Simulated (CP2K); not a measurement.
# A workflow on C3H5Cl (SMILES C/C=C/Cl)

We compute energy and forces (singlet C3H5Cl, CAM-B3LYP/6-31G*), then energy and gradient (triplet C3H5Cl, UCAM-B3LYP/6-31G*), then energy and gradient (singlet C3H5Cl, CAM-B3LYP/6-31G*), then energy and gradient (triplet C3H5Cl, UCAM-B3LYP/6-31G*), then energy and gradient (singlet C3H5Cl, CAM-B3LYP/6-31G*), then energy and gradient (triplet C3H5Cl, UCAM-B3LYP/6-31G*), then energy and gradient (singlet C3H5Cl, CAM-B3LYP/6-31G*) of C3H5Cl. The setting varied is the cutoff. 

Program for the calculation: CP2K 2026.2.

6 further runs of the same task are left out: 1 that didn't finish, 5 set aside as unsound or not needed.

## (1) The system as given

The species is C3H5Cl (9 atoms), meant as a singlet with charge 0. As SMILES, `C/C=C/Cl`. Geometry: relaxed at GFN2-xTB.

Bond lengths: C1–C2 1.498 Å, C2–C3 1.321 Å, C3–Cl4 1.723 Å, C1–H5 1.086 Å, C1–H6 1.089 Å, C1–H7 1.089 Å, C2–H8 1.080 Å, C3–H9 1.079 Å. Some angles: C1–C2–C3 122.9°, C2–C3–Cl4 122.8°, C1–C2–H8 117.3°, C3–C2–H8 119.8°, C2–C1–H5 110.6°, C2–C1–H6 110.7°, C2–C1–H7 110.6°, C2–C3–H9 123.7°, Cl4–C3–H9 113.5°, H5–C1–H6 108.6°.

## (2) Energy and gradient at CAM-B3LYP/6-31G(d) (spherical functions) (run 1)

The input, job.inp:

```
&GLOBAL
    PROJECT_NAME job
    RUN_TYPE ENERGY_FORCE
    PRINT_LEVEL MEDIUM
&END GLOBAL

&FORCE_EVAL
    METHOD QS
    &DFT
        BASIS_SET_FILE_NAME ./6_31gs.basis
        POTENTIAL_FILE_NAME POTENTIAL
        &QS
            METHOD GAPW
            EPS_DEFAULT 1.0E-10
        &END QS
        # real-space grids
        &MGRID
            CUTOFF 200
            REL_CUTOFF 50
            NGRIDS 4
        &END MGRID
        # cluster boundary conditions
        &POISSON
            PERIODIC NONE
            POISSON_SOLVER WAVELET
        &END POISSON
        &SCF
            SCF_GUESS ATOMIC
            EPS_SCF 1.0E-06
            MAX_SCF 100
            ADDED_MOS 10
            &DIAGONALIZATION
                ALGORITHM STANDARD
            &END DIAGONALIZATION
            &MIXING
                METHOD DIRECT_P_MIXING
                ALPHA 0.4
            &END MIXING
        &END SCF
        # functional
        &XC
            &XC_FUNCTIONAL
                &HYB_GGA_XC_CAM_B3LYP
                &END HYB_GGA_XC_CAM_B3LYP
            &END XC_FUNCTIONAL
            # exact exchange
            &HF
                FRACTION 1.0
                &SCREENING
                    EPS_SCHWARZ 1.0E-09
                &END SCREENING
                &INTERACTION_POTENTIAL
                    POTENTIAL_TYPE MIX_CL
                    SCALE_COULOMB 0.19
                    SCALE_LONGRANGE 0.46
                    OMEGA 0.33
                &END INTERACTION_POTENTIAL
                &MEMORY
                    MAX_MEMORY 1750
                &END MEMORY
            &END HF
        &END XC
        # extra output
        &PRINT
            &MOMENTS
                PERIODIC F
                REFERENCE COM
                MAX_MOMENT 1
            &END MOMENTS
            &MO ON
                ENERGIES T
                OCCUPATION_NUMBERS T
                NDIGITS 6
                &EACH
                    QS_SCF 0
                &END EACH
                ADD_LAST NUMERIC
            &END MO
            &HIRSHFELD OFF
            &END HIRSHFELD
        &END PRINT
    &END DFT
    &SUBSYS
        # box in angstrom
        &CELL
            ABC 11.3 11.3 11.3
            PERIODIC NONE
        &END CELL
        &COORD
            C      0.140610     1.087510    -0.492640
            C     -0.092750    -0.383220    -0.333480
            C     -0.092240    -0.986100     0.842390
            Cl    -0.364710    -2.677820     1.024010
            H      0.093240     1.369940    -1.539730
            H     -0.608490     1.656790     0.054850
            H      1.117970     1.365390    -0.102060
            H     -0.266920    -0.957740    -1.231140
            H      0.073290    -0.474740     1.777790
        &END COORD
        &TOPOLOGY
            &CENTER_COORDINATES
            &END CENTER_COORDINATES
        &END TOPOLOGY
        &KIND C
            BASIS_SET 6-31Gs
            POTENTIAL ALL
        &END KIND
        &KIND Cl
            BASIS_SET 6-31Gs
            POTENTIAL ALL
        &END KIND
        &KIND H
            BASIS_SET 6-31Gs
            POTENTIAL ALL
        &END KIND
    &END SUBSYS
    &PRINT
        &FORCES ON
        &END FORCES
    &END PRINT
&END FORCE_EVAL
```

On the command line:

```console
$ OMP_NUM_THREADS=2 cp2k.psmp job.inp > job.out
```

The log of the run:

```text
CP2K| version string:                                       CP2K version 2026.2
[...]
 GLOBAL| Method name                                                        CP2K
[...]
 GLOBAL| Run type                                                   ENERGY_FORCE
[...]
 DFT| Spin restricted Kohn-Sham (RKS) calculation                            RKS
 DFT| Multiplicity                                                             1
[...]
 DFT| Charge                                                                   0
[...]
 FUNCTIONAL| HYB_GGA_XC_CAM_B3LYP:
[...]
 QS| Method:                                                                GAPW
[...]
 QS| Density cutoff [a.u.]:                                                100.0
[...]
 QS| Relative density cutoff [a.u.]:                                        25.0
[...]
                             - Atoms:                                          9
[...]
                             - Spherical basis functions:                     70
[...]
 Number of electrons:                                                         40
[...]
     1 P_Mix/Diag. 0.40E+00    2.1     0.48856016      -578.2767062207 -5.78E+02
[...]
    14 DIIS/Diag.  0.15E-05    0.7     0.00000082      -577.4161525608 -7.50E-12
  *** SCF run converged in    14 steps ***
[...]
  Overlap energy of the core charge distribution:               0.00001126855380
  Self energy of the core charge distribution:               -293.23303604820990
  Core Hamiltonian energy:                                   -284.93132264794156
  Hartree energy:                                              84.46709426465348
  Exchange-correlation energy:                                 -7.13902172486379
  Hartree-Fock Exchange energy:                               -11.68661517464951
[...]
  Dipole moment [Debye]
    X=  0.2893707E+00 Y=  0.1973060E+01 Z= -0.5003168E+00  Total=      2.0559711
 ENERGY| Total FORCE_EVAL ( QS ) energy [hartree]           -577.416152560796149
 FORCES| Atomic forces [hartree/bohr]
 FORCES|   Atom     x               y               z               |f|
 FORCES|      1 -5.60811759E-05 -4.23638604E-04  1.77008165E-03   1.82093487E-03
 FORCES|      2 -4.67210093E-04  2.23227926E-03 -5.23195562E-04   2.33989093E-03
 FORCES|      3 -7.19018494E-04  7.05558029E-04 -1.42527331E-03   1.74533772E-03
 FORCES|      4 -1.90382013E-03 -1.44550504E-02  2.36058944E-03   1.47697460E-02
 FORCES|      5  1.26767736E-04  2.95516726E-03 -3.62569444E-03   4.67918195E-03
 FORCES|      6 -2.57811398E-03  4.34092027E-03  7.75609454E-04   5.10801630E-03
 FORCES|      7  3.93054215E-03  3.14411943E-03  1.41197391E-04   5.03533368E-03
 FORCES|      8 -9.82437366E-04 -4.63493059E-03 -2.84651008E-03   5.52724022E-03
 FORCES|      9  7.74955127E-04  1.99790247E-03  3.79858486E-03   4.36135491E-03
 FORCES| Sum    -1.87441623E-03 -4.13767291E-03  4.25389392E-04
 FORCES| Total atomic force                                       4.56231624E-03
[...]
```

It took 18 s on 2 threads of Intel Xeon 6975P-C (Granite Rapids), shared host; peak memory 0.72 GiB.

## (3) The triplet: energy and gradient at UCAM-B3LYP/6-31G(d) (spherical functions) (run 2)

The input, calc.inp:

```
&GLOBAL
   PROJECT_NAME calc
   RUN_TYPE ENERGY_FORCE
   PRINT_LEVEL MEDIUM
&END GLOBAL

&FORCE_EVAL
   METHOD Quickstep
   &DFT
      BASIS_SET_FILE_NAME ./6_31gs.basis
      POTENTIAL_FILE_NAME POTENTIAL
      CHARGE 0
      MULTIPLICITY 3
      LSD T
      &QS
         METHOD GAPW
         EPS_DEFAULT 1.0E-10
      &END QS
      &MGRID
         CUTOFF 200
         REL_CUTOFF 50
         NGRIDS 4
      &END MGRID
      &POISSON
         PERIODIC NONE
         POISSON_SOLVER WAVELET
      &END POISSON
      &SCF
         SCF_GUESS ATOMIC
         EPS_SCF 1.0E-06
         MAX_SCF 40
         &OT ON
            MINIMIZER CG
            PRECONDITIONER FULL_SINGLE_INVERSE
         &END OT
         &OUTER_SCF
            EPS_SCF 1.0E-06
            MAX_SCF 8
         &END OUTER_SCF
      &END SCF
      &XC
         &XC_FUNCTIONAL
            &HYB_GGA_XC_CAM_B3LYP
            &END HYB_GGA_XC_CAM_B3LYP
         &END XC_FUNCTIONAL
         &HF
            FRACTION 1.0
            &SCREENING
               EPS_SCHWARZ 1.0E-09
               SCREEN_ON_INITIAL_P F
            &END SCREENING
            &INTERACTION_POTENTIAL
               POTENTIAL_TYPE MIX_CL
               SCALE_COULOMB 0.19
               SCALE_LONGRANGE 0.46
               OMEGA 0.33
            &END INTERACTION_POTENTIAL
            &MEMORY
               MAX_MEMORY 1750
            &END MEMORY
         &END HF
      &END XC
      &PRINT
         &MOMENTS
            PERIODIC F
            REFERENCE COM
            MAX_MOMENT 1
         &END MOMENTS
         &MO_CUBES
            NLUMO 3
            NHOMO -1
            WRITE_CUBE F
         &END MO_CUBES
         &HIRSHFELD OFF
         &END HIRSHFELD
      &END PRINT
   &END DFT
   &SUBSYS
      &CELL
         ABC [angstrom] 11.3 11.3 11.3
         PERIODIC NONE
      &END CELL
      &COORD
         C      0.140610     1.087510    -0.492640
         C     -0.092750    -0.383220    -0.333480
         C     -0.092240    -0.986100     0.842390
         Cl    -0.364710    -2.677820     1.024010
         H      0.093240     1.369940    -1.539730
         H     -0.608490     1.656790     0.054850
         H      1.117970     1.365390    -0.102060
         H     -0.266920    -0.957740    -1.231140
         H      0.073290    -0.474740     1.777790
      &END COORD
      &TOPOLOGY
         &CENTER_COORDINATES
         &END CENTER_COORDINATES
      &END TOPOLOGY
      &KIND C
         BASIS_SET 6-31Gs
         POTENTIAL ALL
      &END KIND
      &KIND Cl
         BASIS_SET 6-31Gs
         POTENTIAL ALL
      &END KIND
      &KIND H
         BASIS_SET 6-31Gs
         POTENTIAL ALL
      &END KIND
   &END SUBSYS
   &PRINT
      &FORCES ON
      &END FORCES
   &END PRINT
&END FORCE_EVAL
```

On the command line:

```console
$ OMP_NUM_THREADS=2 cp2k.psmp -i calc.inp > calc.out 2>&1
```

The log of the run, shortened:

```text
CP2K| version string:                                       CP2K version 2026.2
[...]
 GLOBAL| Method name                                                        CP2K
[...]
 GLOBAL| Run type                                                   ENERGY_FORCE
[...]
 DFT| Spin unrestricted (spin-polarized) Kohn-Sham calculation               UKS
 DFT| Multiplicity                                                             3
[...]
 DFT| Charge                                                                   0
[...]
 FUNCTIONAL| HYB_GGA_XC_CAM_B3LYP:
[...]
 QS| Method:                                                                GAPW
[...]
 QS| Density cutoff [a.u.]:                                                100.0
[...]
 QS| Relative density cutoff [a.u.]:                                        25.0
[...]
                             - Atoms:                                          9
[...]
                             - Spherical basis functions:                     70
[...]
 Number of electrons:                                                         21
[...]
     1 OT CG       0.80E-01    2.8     0.54935332      -547.7485923727 -5.48E+02
[...]
     5 OT CG       0.25E-02    0.9     0.00000065      -577.2656398832 -5.12E-12
  *** SCF run converged in     5 steps ***
[...]
  Overlap energy of the core charge distribution:               0.00001126855380
  Self energy of the core charge distribution:               -293.23303604820990
  Core Hamiltonian energy:                                   -284.67044899754387
  Hartree energy:                                              84.36552374832023
  Exchange-correlation energy:                                 -7.16498179709092
  Hartree-Fock Exchange energy:                               -11.70400827269660
[...]
  Dipole moment [Debye]
    X=  0.2004815E+00 Y=  0.1324422E+01 Z= -0.2489194E+00  Total=      1.3624420
[...]
 HOMO - LUMO gap [eV] :    7.771488
 ENERGY| Total FORCE_EVAL ( QS ) energy [hartree]           -577.265639883231302
 FORCES| Atomic forces [hartree/bohr]
[...]
```

Wall time 7.5 min (2 threads of Intel Xeon 6975P-C (Granite Rapids), shared host); peak memory 0.82 GiB.

Runs 3 to 5 aren't shown in full; the table further down has their settings and results.

[end of part 1 of 2]
